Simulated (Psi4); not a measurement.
# NaLi (lithium sodium) at MP3/cc-pVTZ

What is the vertical ionisation energy of NaLi (lithium sodium) at MP3/cc-pVTZ? 

The results are computed with Psi4 1.11.

## (1) The system as given

NaLi has 2 atoms, charge 0, and is taken as a singlet. SMILES: `[Li][Na]`. The bond length is the measured one.

Bond lengths: Li1–Na2 2.810 Å.

## (2) A single-point energy at MP3/cc-pVTZ

Input file input.dat:

```
memory 1600 MB

molecule {
  0 1
  Li     0.00000000     0.00000000     0.00000000
  Na     0.00000000     0.00000000     5.31013041
  units au
  symmetry c1
}

set {
  basis cc-pVTZ
  puream true
  e_convergence 1e-09
  d_convergence 1e-08
  scf_type pk
  num_frozen_docc 1
  mp_type conv
}

e = energy("mp3")
```

On the command line:

```sh
$ psi4 input.dat output.dat -n 1
```

output.dat:

```text
[...]
  Running in c1 symmetry.
[...]
  Nuclear repulsion =    6.214536640730072
[...]
  Multiplicity = 1
[...]
  Nalpha       = 7
  Nbeta        = 7
[...]
    Number of basis functions: 64
[...]
   @RHF iter   1:  -169.28744710536719   -2.03567e-01   8.01655e-04 ADIIS/DIIS
[...]
   @RHF iter   8:  -169.29194521671243   -2.29932e-11   5.74118e-09 DIIS
[...]
    Orbital Energies [Eh]
    ---------------------
    Doubly Occupied:
       1A    -40.461455     2A     -2.782009     3A     -2.456604
       4A     -1.503112     5A     -1.502552     6A     -1.502552
       7A     -0.174898
[...]
  @RHF Final Energy:  -169.29194521671243
   => Energetics <=
    Nuclear Repulsion Energy =              6.2145366407300724
    One-Electron Energy =                -250.2466014253232061
    Two-Electron Energy =                  74.7401195678806971
    Total Energy =                       -169.2919452167124348
[...]
 Multipole Moments:
 ------------------------------------------------------------------------------------
     Multipole            Electronic (a.u.)      Nuclear  (a.u.)        Total (a.u.)
 ------------------------------------------------------------------------------------
 L = 1.  Multiply by 2.5417464519 to convert [e a0] to [Debye]
 Dipole X            :         -0.0000000            0.0000000           -0.0000000
 Dipole Y            :         -0.0000000            0.0000000           -0.0000000
 Dipole Z            :         -1.2036312            1.4523474            0.2487162
 Magnitude           :                                                    0.2487162
[...]
	SCS-MP2 Total Energy (a.u.)        :  -169.34261515894744
	SOS-MP2 Total Energy (a.u.)        :  -169.34563851202583
[...]
	SOS-PI-MP2 Total Energy (a.u.)     :  -169.34976876551147
[...]
	MP2 Total Energy (a.u.)            :  -169.33656845279057
[...]
	SCS-MP3 Total Energy (a.u.)        :  -169.34444005296496
[...]
	MP3 Total Energy (a.u.)            :  -169.34386802886070
[...]
```

Run time: 6.6 s. Hardware: 1 thread of Intel Xeon Platinum 8488C (Sapphire Rapids), shared host; peak memory 0.74 GiB.

## (3) The doublet cation at the same level

Input file job.inp:

```
memory 1.6 GB

molecule geom {
  1 2
  Li     0.00000000     0.00000000     0.00000000
  Na     0.00000000     0.00000000     5.31013041
  units au
  symmetry c1
}

set basis cc-pVTZ
set reference uhf
set puream true
set e_convergence 1e-09
set d_convergence 1e-08
set scf_type pk
set num_frozen_docc 1
set maxiter 100
set mp_type conv

e_tot, wfn = energy("mp3", return_wfn=True)
```

On the command line:

```sh
$ psi4 -n 1 job.inp job.out
```

job.out:

```text
[...]
  Running in c1 symmetry.
[...]
  Nuclear repulsion =    6.214536640730072
[...]
  Multiplicity = 2
[...]
  Nalpha       = 7
  Nbeta        = 6
[...]
    Number of basis functions: 64
[...]
   @UHF iter   1:  -169.12471529189619   -4.08355e-02   7.02990e-04 DIIS/ADIIS
[...]
   @UHF iter   9:  -169.13536984113594   -2.07791e-10   7.61464e-09 DIIS
[...]
   @S^2 Observed:                7.500397355E-01
[...]
    Orbital Energies [Eh]
    ---------------------
    Alpha Occupied:
       1A    -40.671087     2A     -2.991142     3A     -2.673485
       4A     -1.713074     5A     -1.711164     6A     -1.711164
       7A     -0.411717
    Alpha Virtual:
       8A     -0.129778     9A     -0.119837    10A     -0.119837
      11A     -0.096818    12A     -0.062539    13A     -0.062539
      14A     -0.049001    15A     -0.034770    16A     -0.034770
      17A     -0.031629    18A     -0.018487    19A      0.006014
      20A      0.006014    21A      0.019146    22A      0.019146
      23A      0.025489    24A      0.051665    25A      0.057271
[...]
  @UHF Final Energy:  -169.13536984113594
   => Energetics <=
    Nuclear Repulsion Energy =              6.2145366407300724
    One-Electron Energy =                -247.3746970239765517
    Two-Electron Energy =                  72.0247905421105372
    Total Energy =                       -169.1353698411359403
  UHF NO Occupations:
  HONO-2 :    5  A 1.9999962
  HONO-1 :    6  A 1.9999919
[...]
 Multipole Moments:
 ------------------------------------------------------------------------------------
     Multipole            Electronic (a.u.)      Nuclear  (a.u.)        Total (a.u.)
 ------------------------------------------------------------------------------------
 L = 1.  Multiply by 2.5417464519 to convert [e a0] to [Debye]
 Dipole X            :         -0.0000000            0.0000000           -0.0000000
 Dipole Y            :         -0.0000000            0.0000000           -0.0000000
 Dipole Z            :         -2.6442319            1.4523474           -1.1918845
 Magnitude           :                                                    1.1918845
[...]
	SCS-MP2 Total Energy (a.u.)        :  -169.16083685677290
	SOS-MP2 Total Energy (a.u.)        :  -169.16197372947880
[...]
	SOS-PI-MP2 Total Energy (a.u.)     :  -169.16402018242826
[...]
	MP2 Total Energy (a.u.)            :  -169.15856311136102
[...]
	SCS-MP3 Total Energy (a.u.)        :  -169.16143131420790
[...]
	MP3 Total Energy (a.u.)            :  -169.16094094110102
[...]
```

It took 8.7 s on 1 thread of Intel Xeon Platinum 8488C (Sapphire Rapids), shared host; peak memory 0.74 GiB.

## (4) Summary of results

At MP3/cc-pVTZ, 1 core orbital frozen:

```
                                                                  quantity          value
                                                singlet NaLi: total energy  -169.34387 Eh
                         singlet NaLi: HOMO energy (Hartree–Fock orbitals)       -4.76 eV
                         singlet NaLi: LUMO energy (Hartree–Fock orbitals)        0.13 eV
                       singlet NaLi: HOMO–LUMO gap (Hartree–Fock orbitals)        4.89 eV
                  singlet NaLi: correlation energy (1 core orbital frozen)      -51.9 mEh
                                              doublet cation: total energy  -169.16094 Eh
doublet cation: HOMO energy (Hartree–Fock orbitals) (highest over α and β)      -11.20 eV
 doublet cation: LUMO energy (Hartree–Fock orbitals) (lowest over α and β)       -4.06 eV
                doublet cation: correlation energy (1 core orbital frozen)      -25.6 mEh
                         doublet cation: ⟨S²⟩ of the reference determinant          0.750
                        vertical ionisation energy (to the doublet cation)       4.978 eV
```

What this shows: The vertical ionisation energy comes to 4.98 eV (115 kcal/mol).
